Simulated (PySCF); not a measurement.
Molecule: `C[C@@H](S)CC#N`, C$_{4}$H$_{7}$NS.

Molfile (atoms numbered from 1):
```
C4H7NS
     RDKit          3D

 13 12  0  0  0  0  0  0  0  0999 V2000
   -0.8923   -0.8739   -0.2374 C   0  0  0  0  0  0  0  0  0  0  0  0
   -0.3022    0.3197   -0.9674 C   0  0  1  0  0  0  0  0  0  0  0  0
   -1.5125    1.6622   -1.2184 S   0  0  0  0  0  0  0  0  0  0  0  0
    0.9680    0.8645   -0.2965 C   0  0  0  0  0  0  0  0  0  0  0  0
    2.0390   -0.1240   -0.2407 C   0  0  0  0  0  0  0  0  0  0  0  0
    2.8686   -0.9305   -0.2175 N   0  0  0  0  0  0  0  0  0  0  0  0
   -1.7780   -1.2526   -0.7651 H   0  0  0  0  0  0  0  0  0  0  0  0
   -1.1973   -0.5966    0.7846 H   0  0  0  0  0  0  0  0  0  0  0  0
   -0.1538   -1.6878   -0.1612 H   0  0  0  0  0  0  0  0  0  0  0  0
   -0.0455    0.0254   -1.9984 H   0  0  0  0  0  0  0  0  0  0  0  0
   -1.8134    1.8303    0.0888 H   0  0  0  0  0  0  0  0  0  0  0  0
    1.3295    1.7514   -0.8388 H   0  0  0  0  0  0  0  0  0  0  0  0
    0.7392    1.1913    0.7320 H   0  0  0  0  0  0  0  0  0  0  0  0
  1  2  1  0
  2  3  1  0
  2  4  1  0
  4  5  1  0
  5  6  3  0
  1  7  1  0
  1  8  1  0
  1  9  1  0
  2 10  1  6
  3 11  1  0
  4 12  1  0
  4 13  1  0
M  END
```

Spin–spin couplings on one PBE0-D3(BJ)/def2-SVP geometry, PySCF 2.14.0 with density-fitted response routines, gas phase, non-relativistic, equivalent pairs averaged (spin–dipole term only in couplings to heteroatoms); isotopes ¹³C, ¹H, ¹⁵N; basis pcJ-1.

**Question.** How do the couplings (Hz) change with the functional? Times are CPU seconds on 1 thread of an x86-64 server CPU, shared host.

**Answer.** 
```tsv
functional	functions	¹J(C4,H12)	¹J(C2,H10)	¹J(C4,H13)	¹J(C1,H7)	¹J(C4,C5)	¹J(C5,N6)	¹J(C2,C4)	core-s
HF	236	185.9	179.2	178.9	163.3	123.9	-86.7	72.7	77
LDA	236	110.6	111.5	106.9	103.1	43.2	-8.3	20.8	56
PBE	236	133.2	133.2	128.6	123.7	52.8	-10.4	29.9	84
KT2	236	142.1	141.1	136.3	130.1	39.3	-3.7	21.6	80
PBE0	236	138.0	138.0	133.0	127.8	60.5	-17.3	35.5	83
B97-2	236	130.7	130.7	126.1	122.0	59.5	-16.5	34.5	82
BHandHLYP	236	157.6	156.4	151.7	145.6	75.2	-29.9	46.3	35
CAM-B3LYP	236	143.5	142.5	138.1	132.9	63.6	-20.5	37.1	48
```
